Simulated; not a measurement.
# BNH6 (SMILES [BH3-][NH3+]) at HF/STO-3G

What is the energy change on altering one bond length of BNH6 at HF/STO-3G? 

The results are computed with an electronic-structure code.

48 further runs of the same task are left out: 2 that didn't finish, 46 set aside as unsound or not needed.

## Step 1: The structure to begin with

The species is BNH6 (8 atoms), meant as a singlet with charge 0. As SMILES, `[BH3-][NH3+]`. The shape is that of a PBE0-D4/def2-TZVP optimisation.

Bond lengths: B1–N2 1.639 Å, B1–H3 1.212 Å, B1–H4 1.212 Å, B1–H5 1.212 Å, N2–H6 1.015 Å, N2–H7 1.015 Å, N2–H8 1.015 Å. Some angles: B1–N2–H6 110.9°, B1–N2–H7 110.9°, B1–N2–H8 110.9°, N2–B1–H3 105.3°, N2–B1–H4 105.3°, N2–B1–H5 105.3°, H6–N2–H7 108.0°, H6–N2–H8 108.0°, H7–N2–H8 108.0°, H3–B1–H4 113.3°.

## Step 2: The energy at HF/STO-3G

File in.yaml:

```yaml
crystal:
  periodic: [false, false, false]
  atoms:
    - {symbol: B, position_ang: [-0.191300, 0.250800, -0.775400]}
    - {symbol: "N", position_ang: [0.206500, -0.255100, 0.731700]}
    - {symbol: H, position_ang: [-0.078200, -0.728400, -1.481000]}
    - {symbol: H, position_ang: [-1.332600, 0.649700, -0.687200]}
    - {symbol: H, position_ang: [0.604400, 1.126600, -1.038400]}
    - {symbol: H, position_ang: [0.140800, 0.507000, 1.398700]}
    - {symbol: H, position_ang: [1.156600, -0.611300, 0.755300]}
    - {symbol: H, position_ang: [-0.414000, -0.996500, 1.040500]}
basis:
  gaussian:
    orbitals: STO-3G
total_charge: 0
accuracy: high
hamiltonian:
  xc: hf
```

Run with:

```sh
$ dft run in.yaml --threads 1 --pin off --max-ram 2610MiB --events-out events.jsonl --progress --plain --runs-dir runs
```

Standard output:

```text
Warning: RAYON_NUM_THREADS=1 ignored (pool sized by the plan → 1); use --threads N
Functional definition: HF
  name "HF"
  exchange = exact_x
  correlation = 0
276 factors; integrals over basis functions are off by at most 8.0e-9 eV
mean field evaluation 1: about -2219.3537 eV, gradient 1.4e1 eV
mean field evaluation 2: about -2219.4429 eV, gradient 1.4e1 eV
mean field evaluation 4: about -2220.2804 eV, gradient 1.1e0 eV
mean field evaluation 8: about -2220.2846 eV, gradient 1.4e-6 eV
mean field -2220.28457934 eV, -81.5939533279 hartree, gradient 1.5e-8 eV, S^2 0.000000; 0 other end points of the search recorded, 0 dependent functions left out
reference -2220.28457934 eV, -81.5939533279 hartree; 9, 9 occupied and 7, 7 virtual orbitals, 276 factors
Total energy: -2220.28457934 eV, -81.5939533279 hartree
```

Run time: 0.08 s. Hardware: 1 thread of Arm Neoverse V1, shared host.

## Step 3: The distorted shape

File input.yaml:

```yaml
basis:
  gaussian: {orbitals: STO-3G}
crystal:
  periodic: [false, false, false]
  atoms:
    - symbol: B
      position_ang: [-0.390225, 0.031850, -0.709650]
    - symbol: "N"
      position_ang: [0.007575, -0.474050, 0.797450]
    - symbol: H
      position_ang: [-0.277125, -0.947350, -1.415250]
    - symbol: H
      position_ang: [-1.531525, 0.430750, -0.621450]
    - symbol: H
      position_ang: [0.604400, 1.126600, -1.038400]
    - symbol: H
      position_ang: [-0.058125, 0.288050, 1.464450]
    - symbol: H
      position_ang: [0.957675, -0.830250, 0.821050]
    - symbol: H
      position_ang: [-0.612925, -1.215450, 1.106250]
magnetization: {spin_polarized: false, initial_magnetization: 0}
hamiltonian: {xc: hf}
accuracy: high
```

Run with:

```sh
$ dft run input.yaml --threads 1 --pin off --max-ram 2610MiB --events-out events.jsonl --progress --plain --runs-dir runs
```

Standard output:

```text
Warning: RAYON_NUM_THREADS=1 ignored (pool sized by the plan → 1); use --threads N
Functional definition: HF
  name "HF"
  exchange = exact_x
  correlation = 0
276 factors; integrals over basis functions are off by at most 1.3e-8 eV
mean field evaluation 1: about -2217.9062 eV, gradient 1.5e1 eV
mean field evaluation 2: about -2217.9883 eV, gradient 1.5e1 eV
mean field evaluation 4: about -2218.9526 eV, gradient 1.2e0 eV
mean field evaluation 8: about -2218.9575 eV, gradient 2.0e-6 eV
mean field -2218.95750610 eV, -81.5451842856 hartree, gradient 1.4e-8 eV, S^2 0.000000; 0 other end points of the search recorded, 0 dependent functions left out
reference -2218.95750610 eV, -81.5451842856 hartree; 9, 9 occupied and 7, 7 virtual orbitals, 276 factors
Total energy: -2218.95750610 eV, -81.5451842856 hartree
```

It took 0.08 s on 1 thread of Arm Neoverse V1, shared host.

## Step 4: What came out

Level: HF/STO-3G.

```
                                                         quantity         value
                                        first shape: total energy  -81.59395 Eh
                                    distorted shape: total energy  -81.54518 Eh
energy change with the B1–H5 bond stretched from 1.212 to 1.515 Å      1.327 eV
```

In words: With the B1–H5 bond stretched from 1.212 to 1.515 Å the energy rises by 1.33 eV (31 kcal/mol). The first shape isn't relaxed at this level, so the change isn't measured from a minimum. The minimal basis adds a large error of its own.
